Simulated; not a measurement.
Input file:

```yaml
crystal:
  periodic: [false, false, false]
  atoms:
    - {symbol: C, position_ang: [-1.170638, 0.000000, 0.000000]}
    - {symbol: H, position_ang: [-1.533844, 1.027301, 0.000000]}
    - {symbol: H, position_ang: [-1.533844, -0.513650, 0.889668]}
    - {symbol: H, position_ang: [-1.533844, -0.513650, -0.889669]}
    - {symbol: H, position_ang: [0.100362, 0.000000, 0.000000]}
    - {symbol: O, position_ang: [1.162362, 0.000000, 0.000000]}
basis:
  gaussian: {orbitals: cc-pVDZ}
magnetization: {spin_polarized: true, initial_magnetization: 2}
hamiltonian: {xc: {name: r2SCAN}}
```

```sh
$ dft run in.yaml --threads 1 --pin off --events-out ev --progress --plain --max-ram 2393MiB
```

The program prints:

```
547 factors; their error is unknown
mean field evaluation 1: about -3139.2874 eV, gradient 2.7e1 eV
mean field evaluation 2: about -3138.0216 eV, gradient 3.0e1 eV
mean field evaluation 4: about -3142.8413 eV, gradient 1.8e0 eV
mean field evaluation 8: about -3142.8587 eV, gradient 9.2e-2 eV
mean field evaluation 16: about -3142.8371 eV, gradient 6.9e-5 eV
mean field evaluation 32: about -3142.8365 eV, gradient 8.9e-3 eV
mean field evaluation 64: about -3142.8371 eV, gradient 1.0e-3 eV
mean field -3142.83711867 eV, -115.4971338197 hartree, gradient 7.3e-6 eV, S^2 2.008609; 8 other end points of the search recorded, 0 dependent functions left out
reference -3142.83712499 eV, -115.4971340519 hartree; 10, 8 occupied and 38, 40 virtual orbitals, 547 factors
Total energy: -3142.83712499 eV, -115.4971340519 hartree
```

Ran on 1 thread of Arm Neoverse V1, shared host: 20 s wall, 0.17 GiB peak host memory.
